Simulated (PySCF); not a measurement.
**C2HF (fluoroacetylene): levels of theory compared**

We compute a comparison of 5 runs (M06-2X/STO-6G, UMP2/STO-6G, CCSDTQ/STO-6G, NEVPT2(2,2)/STO-6G, UCCSD(T)/STO-6G) of C2HF (fluoroacetylene). The job is set up through a Python script.

Program for the calculation: PySCF 2.14.0.

5 further runs of the same task are left out: 5 set aside as unsound or not needed.

**1. The system as given**

C2HF has 4 atoms, charge 0, and is taken as a singlet. SMILES: `C#CF`. The C2–F3 distance was set to 3.555 Å, away from the relaxed value. At this shape a bond of the SMILES string is far longer than usual.

Bond lengths: C1–C2 1.192 Å, C1–H4 1.063 Å. Angles: C2–C1–H4 180.0°.

**2. A single-point energy at M06-2X/STO-6G (run 1)**

run.py

```python
from pyscf import gto, dft

mol = gto.Mole()
mol.atom = 'C -1.634232 2.051826 -1.313509; C -0.969932 1.217876 -0.779479; F 1.010600 -1.269010 0.812300; H -2.226032 2.795456 -1.789179'
mol.verbose = 4
mol.spin = 0
mol.max_memory = 1860
mol.charge = 0
mol.basis = 'sto-6g'
mol.build()

myscf = dft.RKS(mol)
myscf.xc = 'm06-2x'
myscf.grids.level = 5
myscf.conv_tol = 1e-10
myscf.kernel()
if not myscf.converged:
    myscf = myscf.newton().run(myscf.mo_coeff, myscf.mo_occ)

e_final = myscf.e_tot
print('E = %.10f Eh' % e_final)
```

The run is started by

```console
$ OMP_NUM_THREADS=1 python run.py
```

Output:

```text
PySCF version 2.14.0

[INPUT] num. atoms = 4
[INPUT] num. electrons = 22
[INPUT] charge = 0
[INPUT] spin (= nelec alpha-beta = 2S) = 0
[INPUT] symmetry False subgroup None
[INPUT] Mole.unit = angstrom
[INPUT] Symbol           X                Y                Z      unit          X                Y                Z       unit  Magmom
[INPUT]  1 C     -1.634232000000   2.051826000000  -1.313509000000 AA   -3.088250904000   3.877389195262  -2.482172272151 Bohr   0.0
[INPUT]  2 C     -0.969932000000   1.217876000000  -0.779479000000 AA   -1.832905839452   2.301452093681  -1.473001829850 Bohr   0.0
[INPUT]  3 F      1.010600000000  -1.269010000000   0.812300000000 AA    1.909757221485  -2.398081349334   1.535024530984 Bohr   0.0
[INPUT]  4 H     -2.226032000000   2.795456000000  -1.789179000000 AA   -4.206590824518   5.282646233272  -3.381058297823 Bohr   0.0

nuclear repulsion = 35.2466314945762
number of shells = 10
number of NR pGTOs = 96
number of NR cGTOs = 16
basis = sto-6g
ecp = {}

[... 37 lines left out ...]
WARN: HOMO -0.16414398097344 == LUMO -0.164143367928447
[... 37 lines left out ...]
SCF not converged.
SCF energy = -175.384532959903
[... 59 lines left out ...]
converged SCF energy = -175.386375784865
E = -175.3863757849 Eh
```

Run time: 28 s. Hardware: 1 thread of AMD EPYC 7R43 (Zen 3), shared host; peak memory 0.24 GiB.

**3. A single-point energy at UMP2/STO-6G (run 2)**

run.py

```python
from pyscf import gto, scf, mp

molecule = gto.Mole()
molecule.atom = '''
C     -1.634232     2.051826    -1.313509
C     -0.969932     1.217876    -0.779479
F      1.010600    -1.269010     0.812300
H     -2.226032     2.795456    -1.789179
'''
molecule.max_memory = 1860
molecule.basis = 'sto-6g'
molecule.verbose = 3
molecule.build()

hf = scf.UHF(molecule)
hf.conv_tol = 1e-10
hf.kernel()
if not hf.converged:
    hf = hf.newton().run(hf.mo_coeff, hf.mo_occ)
for _ in range(3):
    mo, _, stable, _ = hf.stability(return_status=True)
    if stable:
        break
    hf.kernel(hf.make_rdm1(mo, hf.mo_occ))

pt = mp.MP2(hf, frozen=3).run()
e_tot = pt.e_tot
print(f'total energy: {e_tot:.8f} hartree')
```

The run is started by

```console
$ OMP_NUM_THREADS=1 python run.py
```

Output:

```text
WARN: HOMO -0.308155802512142 >= LUMO -0.308155702132556

WARN: HOMO -0.0607276702614416 >= LUMO -0.0608008130786162

converged SCF energy = -174.856496161382  <S^2> = 1.5138273  2S+1 = 2.6561832
<class 'pyscf.scf.uhf.UHF'> wavefunction is stable in the internal stability analysis
E(UMP2) = -174.943867609784  E_corr = -0.0873714484026563
E(SCS-UMP2) = -174.944559859588  E_corr = -0.0880636982061367
total energy: -174.94386761 hartree
```

Run time: 0.99 s. Hardware: 1 thread of AMD EPYC 7R43 (Zen 3), shared host; peak memory 0.11 GiB.

**4. A single-point energy at CCSDTQ/STO-6G (run 3)**

input.py

```python
from pyscf import gto, cc

mol = gto.Mole()
mol.atom = '''
C     -3.088251     3.877389    -2.482172
C     -1.832906     2.301452    -1.473002
F      1.909757    -2.398081     1.535025
H     -4.206591     5.282646    -3.381058
'''
mol.unit = 'bohr'
mol.basis = 'sto-6g'
mol.max_memory = 1860
mol.verbose = 4
mol.spin = 0
mol.build()

mf = mol.RHF()
mf.conv_tol = 1e-10
mf.kernel()
if not mf.converged:
    mf = mf.newton().run(mf.mo_coeff, mf.mo_occ)

mycc = cc.CCSDTQ(mf, frozen=3)
mycc.kernel()
energy = mycc.e_tot
print('Final energy', energy)
```

The run is started by

```console
$ OMP_NUM_THREADS=1 python input.py
```

Output:

```text
PySCF version 2.14.0

[INPUT] num. atoms = 4
[INPUT] num. electrons = 22
[INPUT] charge = 0
[INPUT] spin (= nelec alpha-beta = 2S) = 0
[INPUT] symmetry False subgroup None
[INPUT] Mole.unit = bohr
[INPUT] Symbol           X                Y                Z      unit          X                Y                Z       unit  Magmom
[INPUT]  1 C     -1.634232050801   2.051825896672  -1.313508855984 AA   -3.088251000000   3.877389000000  -2.482172000000 Bohr   0.0
[INPUT]  2 C     -0.969932084959   1.217875950426  -0.779479090040 AA   -1.832906000000   2.301452000000  -1.473002000000 Bohr   0.0
[INPUT]  3 F      1.010599882795  -1.269009815140   0.812300248192 AA    1.909757000000  -2.398081000000   1.535025000000 Bohr   0.0
[INPUT]  4 H     -2.226032092861   2.795455876558  -1.789178842399 AA   -4.206591000000   5.282646000000  -3.381058000000 Bohr   0.0

nuclear repulsion = 35.2466340858713
number of shells = 10
number of NR pGTOs = 96
number of NR cGTOs = 16
basis = sto-6g
ecp = {}

[... 18 lines left out ...]
WARN: HOMO -0.247273760497987 == LUMO -0.247000863735223
[... 15 lines left out ...]
WARN: HOMO -0.120141703819719 == LUMO -0.120140893512532
[... 27 lines left out ...]
SCF not converged.
SCF energy = -174.484743112937
[... 46 lines left out ...]
converged SCF energy = -174.501818464088
[... 20 lines left out ...]
Init t2, MP2 energy = -174.997357285583  E_corr(MP2) -0.495538821494
[... 32 lines left out ...]
RCCSDTQ converged
[... 3 lines left out ...]
Final energy -174.99585670122184
```

Run time: 53 s. Hardware: 1 thread of AMD EPYC 7R43 (Zen 3), shared host; peak memory 0.16 GiB.

Run 4 isn't shown in full; the table further down has it.

**5. A single-point energy at UCCSD(T)/STO-6G (run 5)**

calc.py

```python
from pyscf import gto, cc

mol = gto.Mole()
mol.atom = [
    ('C', (-1.634232, 2.051826, -1.313509)),
    ('C', (-0.969932, 1.217876, -0.779479)),
    ('F', (1.010600, -1.269010, 0.812300)),
    ('H', (-2.226032, 2.795456, -1.789179)),
]
mol.charge = 0
mol.verbose = 4
mol.max_memory = 1860
mol.basis = 'sto-6g'
mol.build()

calc0 = mol.UHF()
calc0.conv_tol = 1e-10
calc0.kernel()
if not calc0.converged:
    calc0 = calc0.newton().run(calc0.mo_coeff, calc0.mo_occ)
for _ in range(3):
    mo, _, stable, _ = calc0.stability(return_status=True)
    if stable:
        break
    calc0.kernel(calc0.make_rdm1(mo, calc0.mo_occ))

mycc = cc.CCSD(calc0, frozen=3)
mycc.kernel()
e_t = mycc.ccsd_t()
e_final = mycc.e_tot + e_t
print('E(%s) = %.9f' % ('CCSD(T)', e_final))
```

The run is started by

```console
$ OMP_NUM_THREADS=1 python calc.py
```

Output:

```text
PySCF version 2.14.0

[INPUT] num. atoms = 4
[INPUT] num. electrons = 22
[INPUT] charge = 0
[INPUT] spin (= nelec alpha-beta = 2S) = 0
[INPUT] symmetry False subgroup None
[INPUT] Mole.unit = angstrom
[INPUT] Symbol           X                Y                Z      unit          X                Y                Z       unit  Magmom
[INPUT]  1 C     -1.634232000000   2.051826000000  -1.313509000000 AA   -3.088250904000   3.877389195262  -2.482172272151 Bohr   0.0
[INPUT]  2 C     -0.969932000000   1.217876000000  -0.779479000000 AA   -1.832905839452   2.301452093681  -1.473001829850 Bohr   0.0
[INPUT]  3 F      1.010600000000  -1.269010000000   0.812300000000 AA    1.909757221485  -2.398081349334   1.535024530984 Bohr   0.0
[INPUT]  4 H     -2.226032000000   2.795456000000  -1.789179000000 AA   -4.206590824518   5.282646233272  -3.381058297823 Bohr   0.0

nuclear repulsion = 35.2466314945762
number of shells = 10
number of NR pGTOs = 96
number of NR cGTOs = 16
basis = sto-6g
ecp = {}

[... 19 lines left out ...]
[... the frontier-level lines of each cycle are left out ...]
[... 1 line left out ...]
[... 19 lines left out ...]
[... 1 line left out ...]
[... 1 line left out ...]
[... 86 lines left out ...]
converged SCF energy = -174.856496161382  <S^2> = 1.5138273  2S+1 = 2.6561832
[... 14 lines left out ...]
Init t2, MP2 energy = -0.0873714510431998
[... 20 lines left out ...]
UCCSD converged
[... 2 lines left out ...]
E(CCSD(T)) = -174.994287882
```

Run time: 1.1 s. Hardware: 1 thread of AMD EPYC 7R43 (Zen 3), shared host; peak memory 0.12 GiB.

**6. Overview of the runs**

| run | level | integration grid | frozen core orbitals | energy (Eh) | dipole moment (D) of the reference | HOMO energy (eV) | LUMO energy (eV) | wall time |
| --- | --- | --- | --- | --- | --- | --- | --- | --- |
| 1 | M06-2X/STO-6G | 5 | – | -175.386376 | 0.46 | -6.94 | -4.34 | 28 s |
| 2 | UMP2/STO-6G | – | 3 | -174.943868 | 0.18 | -10.15 | 5.56 | 0.99 s |
| 3 | CCSDTQ/STO-6G | – | 3 | -174.995857 | 0.98 | -7.04 | -2.37 | 53 s |
| 4 | NEVPT2(2,2)/STO-6G | – | – | -174.970971 | 0.98 | -7.04 | -2.37 | 1.1 s |
| 5 | UCCSD(T)/STO-6G | – | 3 | -174.994288 | 0.18 | -10.15 | 5.56 | 1.1 s |

**7. What came out**

| quantity | value |
| --- | --- |
| run 5: total energy | -174.99429 Eh |
| run 5: dipole moment (Hartree–Fock density) | 0.18 D |
| run 5: HOMO energy (Hartree–Fock orbitals) | -10.15 eV |
| run 5: LUMO energy (Hartree–Fock orbitals) | 5.56 eV |
| run 5: HOMO–LUMO gap (Hartree–Fock orbitals) | 15.70 eV |
| run 5: correlation energy (3 core orbitals frozen) | -137.8 mEh |
| run 5: (T) correction | -0.59 mEh |
| run 5: ⟨S²⟩ of the reference determinant | 1.514 |
| run 5: T1 diagnostic | 0.055 |

In words: In runs 1, 2, 3, 4, 5 the basis is minimal, so the values are rough. In run 1 a closed-shell determinant meets a far-stretched bond, which it describes badly. Spin contamination of the reference: run 2 ⟨S²⟩ = 1.51, run 5 ⟨S²⟩ = 1.51. Where it is this large, the reference is a mixture of spin states, and values that rest on it are in doubt. All runs together took 85 s, the longest 53 s.
